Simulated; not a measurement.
A CCSD(T) single point on `NC(=O)S`.

```yaml
crystal:
  periodic: [false, false, false]
  atoms:
    - {symbol: N, position_ang: [0.044336, 0.800697, 0.403650]}
    - {symbol: C, position_ang: [-0.291492, -0.513246, 0.355267]}
    - {symbol: O, position_ang: [-0.898023, -1.090079, 1.217560]}
    - {symbol: S, position_ang: [0.248349, -1.428137, -1.089791]}
    - {symbol: H, position_ang: [0.337285, 1.298379, -0.415919]}
    - {symbol: H, position_ang: [-0.360226, 1.330671, 1.158223]}
    - {symbol: H, position_ang: [0.981071, -0.466386, -1.674690]}
basis:
  gaussian: {orbitals: def2-SVP}
correlation: {method: ccsd_t}
```

```sh
$ dft run in.yaml --threads 2 --pin off --events-out ev --progress --plain --max-ram 4352MiB
```

Log, shortened:

```
Functional definition: HF
734 factors; integrals over basis functions are off by at most 1.1e-3 eV
mean field evaluation 1: about -15403.6031 eV, gradient 4.1e1 eV
mean field evaluation 2: about -15403.6977 eV, gradient 4.1e1 eV
mean field evaluation 4: about -15407.3771 eV, gradient 4.2e0 eV
mean field evaluation 8: about -15407.4492 eV, gradient 4.5e-1 eV
mean field evaluation 16: about -15407.2708 eV, gradient 4.1e0 eV
mean field -15407.45116658 eV, -566.2133868265 hartree, gradient 8.7e-6 eV, S^2 0.000000; 0 other end points of the search recorded, 0 dependent functions left out
8 core orbitals not correlated: weight in the atoms' cores, before any rotation towards them, 1.000 or more for the frozen orbitals, at most 0.000 for the correlated occupied ones
reference -15407.45116658 eV, -566.2133868265 hartree; 12, 12 occupied and 55, 55 virtual orbitals, 734 factors
second order -16.57949097 eV of doubles, -0.00000000 eV of singles
cycle   1  -16.77332254 eV  change   -1.9e-1 eV  update   1.1e-1
cycle   2  -17.22304486 eV  change   -4.5e-1 eV  update   3.4e-2
cycle   3  -17.35312045 eV  change   -1.3e-1 eV  update   1.8e-2
cycle   4  -17.34889190 eV  change    4.2e-3 eV  update   4.4e-3
cycle   5  -17.34587400 eV  change    3.0e-3 eV  update   1.8e-3
cycle   6  -17.34612974 eV  change   -2.6e-4 eV  update   5.4e-4
cycle   7  -17.34577062 eV  change    3.6e-4 eV  update   1.9e-4
cycle   8  -17.34568421 eV  change    8.6e-5 eV  update   7.8e-5
cycle   9  -17.34571330 eV  change   -2.9e-5 eV  update   3.5e-5
cycle  10  -17.34570903 eV  change    4.3e-6 eV  update   1.4e-5
perturbative correction -0.56296090 eV, -0.0206884315 hartree
Total energy: -15425.35983652 eV, -566.8715183077 hartree
```

Run time 1.6 s (2 threads of an Arm Neoverse V2 on a shared host); peak host memory 0.34 GiB.

The correlation energy is -17.909 eV, 3.1 % of it from (T); the T1 diagnostic reads 0.0153.
